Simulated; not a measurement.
Input file:

```yaml
crystal:
  periodic: [false, false, false]
  atoms:
    - {symbol: Mo, position_ang: [-0.015433, -0.009008, 1.899340]}
    - {symbol: O, position_ang: [-0.016266, -0.025151, -0.440313]}
    - {symbol: H, position_ang: [0.031698, 0.034159, -1.459027]}
basis:
  gaussian: {orbitals: def2-SVP}
total_charge: 1
magnetization: {spin_polarized: true, initial_magnetization: 6}
hamiltonian: {xc: {name: wB97M-V}}
output: {orbitals: {seedname: orbitals}}
```

```sh
$ dft run in.yaml --threads 1 --pin off --events-out ev --progress --plain --max-ram 2393MiB
```

Task: Roughly how long does this take on 1 thread of Arm Neoverse V2, shared host, and how much host memory?

Result: 31 s wall and 0.24 GiB.

```
  # Of w^i u^j: cxij and so on, Table III.
  gx(w, u) = 1 - cx + cx01*u + cx10*w
  gss(w, u) = css00 + css04*u^4 + css10*w + css20*w^2 + css43*w^4*u^3
  gos(w, u) = cos00 + cos10*w + (cos20 + cos21*u)*w^2 + (cos60 + cos61*u)*w^6
      + integral(e_c_pw_mod_opposite_spin*gos(b97_w_opposite, b97_u_opposite)) + vv10(b, c)
508 factors; integrals over basis functions are off by at most 1.4e-3 eV
122 factors; integrals over basis functions are off by at most 9.7e-5 eV
mean field evaluation 1: about -3898.3252 eV, gradient 3.1e1 eV
mean field evaluation 2: about -3899.9366 eV, gradient 2.4e1 eV
mean field evaluation 4: about -3902.2197 eV, gradient 1.4e0 eV
mean field evaluation 8: about -3902.4456 eV, gradient 2.3e-1 eV
mean field evaluation 16: about -3902.4510 eV, gradient 3.3e-3 eV
mean field evaluation 32: about -3902.4203 eV, gradient 2.9e0 eV
mean field -3902.45098347 eV, -143.4124284661 hartree, gradient 9.8e-6 eV, S^2 12.003041; 5 other end points of the search recorded, 0 dependent functions left out
reference -3902.45103502 eV, -143.4124303606 hartree; 14, 8 occupied and 36, 42 virtual orbitals, 508 factors
Total energy: -3902.45103502 eV, -143.4124303606 hartree
```
